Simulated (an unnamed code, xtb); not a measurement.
# Relative energy of two structures of CH5AlSi+

Structure a is a doublet given by its coordinates and structure b is a doublet given by its coordinates. Both are isolated ions in the gas phase, relaxed with B3LYP-D3(BJ)/def2-SVP.

a (Å):

```xyz
8

C    -3.0983   -1.7581   -1.6473
Al   -0.0189   -2.2190    0.3897
Si   -2.0513   -2.9152   -0.6245
H    -3.8046   -1.2220   -0.9900
H    -2.4980   -1.0299   -2.2105
H    -3.6887   -2.3603   -2.3584
H    -2.7509   -3.9592    0.1695
H     1.4980   -2.0291    0.7275
```

Close contacts (Å): C1–Si3 1.87, Al2–Si3 2.38, C1–H4 1.10, C1–H5 1.10, C1–H6 1.10, Al2–H8 1.57, Si3–H7 1.49.

b (Å):

```xyz
8

C    -2.1191   -2.5075   -1.7043
Al   -0.5576   -2.4963   -0.5251
Si   -3.0412   -1.6432   -0.3301
H    -2.4675   -3.5287   -1.9374
H    -1.9645   -1.9088   -2.6188
H    -3.2103   -0.1771   -0.4027
H    -3.9143   -2.4454    0.5515
H     0.9029   -2.7468   -0.0426
```

Close contacts (Å): C1–Al2 1.96, C1–Si3 1.87, Al2–Si3 2.63, C1–H4 1.10, C1–H5 1.10, Al2–H8 1.56, Si3–H6 1.48, Si3–H7 1.48.

Quicker runs give these differences E(b) − E(a): GFN2-xTB +0.341 eV; HF/STO-3G +0.895 eV (at GFN2-xTB geometries); r2SCAN-D4/def2-SVP +0.168 eV (at GFN2-xTB geometries).

Q: Estimate E(b) − E(a) at the level CCSD(T)/def2-SVP + ΔMP2/def2-TZVPP.

A: Calculated at CCSD(T)/def2-SVP + ΔMP2/def2-TZVPP: E(b) − E(a) = +0.254 eV, so structure a lies lower.

How the difference moves with the method:

```json
{"level": "GFN2-xTB", "geometry": "GFN2-xTB", "E(b) − E(a) (eV)": "+0.341", "departure from the last row (eV)": "+0.087", "job, with rough time for the two": "optimisation"}
{"level": "HF/STO-3G", "geometry": "GFN2-xTB", "E(b) − E(a) (eV)": "+0.895", "departure from the last row (eV)": "+0.640", "job, with rough time for the two": "single point, 0.56 s"}
{"level": "r2SCAN-D4/def2-SVP", "geometry": "GFN2-xTB", "E(b) − E(a) (eV)": "+0.168", "departure from the last row (eV)": "−0.087", "job, with rough time for the two": "single point, 7.2 s"}
{"level": "B3LYP-D3(BJ)/def2-SVP", "geometry": "B3LYP-D3(BJ)/def2-SVP", "E(b) − E(a) (eV)": "+0.383", "departure from the last row (eV)": "+0.128", "job, with rough time for the two": "optimisation, 84 s"}
{"level": "HF/def2-SVP", "geometry": "B3LYP-D3(BJ)/def2-SVP", "E(b) − E(a) (eV)": "+0.427", "departure from the last row (eV)": "+0.173", "job, with rough time for the two": "part of the CCSD(T) run"}
{"level": "MP2/def2-SVP", "geometry": "B3LYP-D3(BJ)/def2-SVP", "E(b) − E(a) (eV)": "+0.259", "departure from the last row (eV)": "+0.004", "job, with rough time for the two": "part of the CCSD(T) run"}
{"level": "CCSD(T)/def2-SVP", "geometry": "B3LYP-D3(BJ)/def2-SVP", "E(b) − E(a) (eV)": "+0.337", "departure from the last row (eV)": "+0.083", "job, with rough time for the two": "single point"}
{"level": "CCSD(T)/def2-SVP + ΔMP2/def2-TZVPP", "geometry": "B3LYP-D3(BJ)/def2-SVP", "E(b) − E(a) (eV)": "+0.254", "departure from the last row (eV)": "", "job, with rough time for the two": "single point, 29 s"}
```

None of the levels shown reverses the order. The largest departure from CCSD(T)/def2-SVP + ΔMP2/def2-TZVPP is that of HF/STO-3G, 0.640 eV. The last row adds to CCSD(T) the change of the MP2 difference between the two basis sets, here −0.083 eV.

With harmonic frequencies from B3LYP-D3(BJ)/def2-SVP (ideal gas, rigid rotor, one conformer each, 298.15 K, 1 atm): on the last row, ΔE + ΔZPE = +0.165, ΔH = +0.152, ΔG = +0.197 eV.

Open shells are spin-unrestricted. The correlated steps freeze 11 core orbitals. Mirror images aren't counted in ΔG. Run with the unnamed code, xtb 6.7.1; the last row on 1 thread of Intel(R) Xeon(R) Platinum 8259CL CPU @ 2.50GHz (Skylake/Cascade Lake) on a shared host.

Wall times with 8 atoms in the input: unnamed code (12 runs), 0.28 s to 2.1 min each. They ran on one thread of Intel Xeon Platinum 8259CL (Skylake/Cascade Lake). Each time covers all that its run computed. The machines were shared, so the times are rough. The unnamed code was a development build.
